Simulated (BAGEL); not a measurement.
# FH3PSi− (SMILES F[SiH-]P): RI-MP2/ANO-RCC-VDZP (density fitting with svp-jkfit, cc-pvtz-ri for correlation)

Aim: the energy change on altering one bond length of FH3PSi− at RI-MP2/ANO-RCC-VDZP (density fitting with svp-jkfit, cc-pvtz-ri for correlation), from 2 runs. 

Program for the calculation: BAGEL 1.2.2.

## Step 1: The system as given

The species is FH3PSi− (6 atoms), typed as a singlet with charge -1. SMILES: `F[SiH-]P`. The shape comes from GFN2-xTB, which is rough for such elements, and wasn't checked as a minimum.

Bond lengths: F1–Si2 1.693 Å, Si2–P3 2.254 Å, Si2–H4 1.511 Å, P3–H5 1.375 Å, P3–H6 1.378 Å. Angles: F1–Si2–P3 103.0°, F1–Si2–H4 93.4°, P3–Si2–H4 95.0°, Si2–P3–H5 89.3°, Si2–P3–H6 94.1°, H5–P3–H6 91.4°.

## Step 2: Energy and forces at RI-MP2/ANO-RCC-VDZP (density fitting with svp-jkfit, cc-pvtz-ri for correlation)

The input, job.json:

```json
{ "bagel": [

{
  "title": "molecule",
  "basis": "ano-rcc-vdzp.json",
  "df_basis": "svp-jkfit",
  "angstrom": false,
  "geometry": [
    { "atom": "F", "xyz": [ -2.75314199, -2.84201581,  1.25031839 ] },
    { "atom": "Si", "xyz": [ -1.50116064, -0.90275996, -0.96389260 ] },
    { "atom": "P", "xyz": [  1.50535583,  1.20417128,  1.19699032 ] },
    { "atom": "H", "xyz": [  0.27009855, -2.90689011, -1.96195146 ] },
    { "atom": "H", "xyz": [  2.43814354,  2.11673892, -1.04989404 ] },
    { "atom": "H", "xyz": [  0.04072360,  3.33075568,  1.52842939 ] }
  ]
},
{
  "title": "force",
  "method": [
    { "title": "mp2", "charge": -1, "ncore": 11, "aux_basis": "cc-pvtz-ri" }
  ]
}

]}
```

The basis set ANO-RCC-VDZP is read from a file made from the Basis Set Exchange's data (not shown).

Command:

```console
$ BAGEL_NUM_THREADS=1 BAGEL job.json > job.out
```

Log:

```text
* using 1 threads per process

  ===============================================================
  ===============================================================

  *** Geometry ***

  { "atom" : "F", "xyz" : [     -2.753142,     -2.842016,      1.250318 ] },
  { "atom" : "Si", "xyz" : [     -1.501161,     -0.902760,     -0.963893 ] },
  { "atom" : "P", "xyz" : [      1.505356,      1.204171,      1.196990 ] },
  { "atom" : "H", "xyz" : [      0.270099,     -2.906890,     -1.961951 ] },
  { "atom" : "H", "xyz" : [      2.438144,      2.116739,     -1.049894 ] },
  { "atom" : "H", "xyz" : [      0.040724,      3.330756,      1.528429 ] },

  Number of auxiliary basis functions:      387

  Since a DF basis is specified, we compute 2- and 3-index integrals:
    o Being stored without compression. Storage requirement is 0.013 GB

[... 20 lines left out ...]
    * SCF iteration converged.
[... 1 line left out ...]
    * Permanent dipole moment:
[... 13 lines left out ...]
      MP2 correlation energy:   -0.4234680563
[... 1 line left out ...]
    * Permanent dipole moment: MP2 unrelaxed
[... 2 lines left out ...]
  === Z-vector iteration ===

      0     0.00073828976609           0.01
      1     0.00012402947221           0.01
      2     0.00003277212306           0.01
[... 6 lines of this table left out ...]
      9     0.00000000438708           0.01

    * Permanent dipole moment: MP2 relaxed
           (   -0.459132,    -0.443853,    -0.243194) a.u.

  * Nuclear energy gradient

    o Atom   0
        x          0.0087666030
        y          0.0119664957
        z         -0.0214494639
    o Atom   1
        x          0.0257135464
        y         -0.0034515274
        z          0.0331503141
    o Atom   2
        x         -0.0217055612
        y          0.0157099690
        z         -0.0335499382
    o Atom   3
        x         -0.0128094175
        y          0.0034805168
        z          0.0044760648
    o Atom   4
        x         -0.0108749418
        y         -0.0080954317
        z          0.0219891089
    o Atom   5
        x          0.0109097712
        y         -0.0196100224
        z         -0.0046160856

    * METHOD: FORCE                                6.07

  ===============================================================
```

Run time: 6.9 s. Hardware: 1 thread of Intel Xeon Platinum 8488C (Sapphire Rapids), shared host; peak memory 0.15 GiB.

## Step 3: The distorted shape, same level

The input, calc.json:

```json
{ "bagel": [

{
  "title": "molecule",
  "basis": "ano-rcc-vdzp.json",
  "df_basis": "svp-jkfit",
  "geometry": [
    { "atom": "F", "xyz": [ -1.28845874, -4.96867391,  0.91886799 ] },
    { "atom": "Si", "xyz": [ -0.03647738, -3.02941806, -1.29534301 ] },
    { "atom": "P", "xyz": [  2.97003909, -0.92248682,  0.86553992 ] },
    { "atom": "H", "xyz": [  1.73478181, -5.03354820, -2.29340186 ] },
    { "atom": "H", "xyz": [  3.90282680, -0.00991917, -1.38134444 ] },
    { "atom": "H", "xyz": [  0.04072360,  3.33075568,  1.52842939 ] }
  ]
},
{
  "title": "force",
  "method": [
    { "title": "mp2", "charge": -1, "ncore": 11, "aux_basis": "cc-pvtz-ri" }
  ]
}

]}
```

The basis set ANO-RCC-VDZP is read from a file made from the Basis Set Exchange's data (not shown).

Command:

```console
$ BAGEL_NUM_THREADS=1 BAGEL calc.json > calc.out
```

Log:

```text
* using 1 threads per process

  ===============================================================
  ===============================================================

  *** Geometry ***

  { "atom" : "F", "xyz" : [     -1.288459,     -4.968674,      0.918868 ] },
  { "atom" : "Si", "xyz" : [     -0.036477,     -3.029418,     -1.295343 ] },
  { "atom" : "P", "xyz" : [      2.970039,     -0.922487,      0.865540 ] },
  { "atom" : "H", "xyz" : [      1.734782,     -5.033548,     -2.293402 ] },
  { "atom" : "H", "xyz" : [      3.902827,     -0.009919,     -1.381344 ] },
  { "atom" : "H", "xyz" : [      0.040724,      3.330756,      1.528429 ] },

  Number of auxiliary basis functions:      387

  Since a DF basis is specified, we compute 2- and 3-index integrals:
    o Being stored without compression. Storage requirement is 0.013 GB

[... 20 lines left out ...]
    * SCF iteration converged.
[... 1 line left out ...]
    * Permanent dipole moment:
[... 13 lines left out ...]
      MP2 correlation energy:   -0.4373616195
[... 1 line left out ...]
    * Permanent dipole moment: MP2 unrelaxed
[... 2 lines left out ...]
  === Z-vector iteration ===

      0     0.00094776893639           0.01
      1     0.00027510040495           0.01
      2     0.00011419537729           0.01
[... 8 lines of this table left out ...]
     11     0.00000000692294           0.01

    * Permanent dipole moment: MP2 relaxed
           (   -0.725258,     1.248315,     0.507090) a.u.

  * Nuclear energy gradient

    o Atom   0
        x          0.0102613258
        y          0.0067102939
        z         -0.0142760337
    o Atom   1
        x          0.0028640385
        y         -0.0036644321
        z          0.0082305887
    o Atom   2
        x          0.0262486403
        y         -0.0146250894
        z         -0.0294679814
    o Atom   3
        x         -0.0106922551
        y         -0.0002896676
        z          0.0075738030
    o Atom   4
        x         -0.0107485630
        y         -0.0097645064
        z          0.0247399144
    o Atom   5
        x         -0.0179331865
        y          0.0216334016
        z          0.0031997091

    * METHOD: FORCE                                6.53

  ===============================================================
```

Wall time 7.5 s (1 thread of Intel Xeon Platinum 8488C (Sapphire Rapids), shared host); peak memory 0.15 GiB.

## Step 4: What came out

Level: RI-MP2/ANO-RCC-VDZP (density fitting with svp-jkfit, cc-pvtz-ri for correlation), 11 core orbitals frozen.

| quantity | value |
| --- | --- |
| first shape: total energy | -731.03120 Eh |
| first shape: correlation energy (11 core orbitals frozen) | -423.5 mEh |
| first shape: largest force on an atom | 2.208 eV/Å |
| distorted shape: total energy | -730.91291 Eh |
| distorted shape: correlation energy (11 core orbitals frozen) | -437.4 mEh |
| distorted shape: largest force on an atom | 2.164 eV/Å |
| energy change with the P3–H6 bond stretched from 1.378 to 2.755 Å | 3.219 eV |

In words: One bond (distorted shape) is far stretched, which a spin-restricted single reference describes badly; perturbation theory on it can break down and give far too much correlation. With the P3–H6 bond stretched from 1.378 to 2.755 Å the energy rises by 3.22 eV (74 kcal/mol). The first shape isn't relaxed at this level, so the change isn't measured from a minimum. A restricted reference can't describe the breaking bond well at this length. The largest force (first shape) is 2.21 eV/Å: the shape isn't a stationary point for this species at this level. The basis (first shape) was made for a relativistic Hamiltonian, but the run is non-relativistic. The basis (distorted shape) was made for a relativistic Hamiltonian, but the run is non-relativistic.
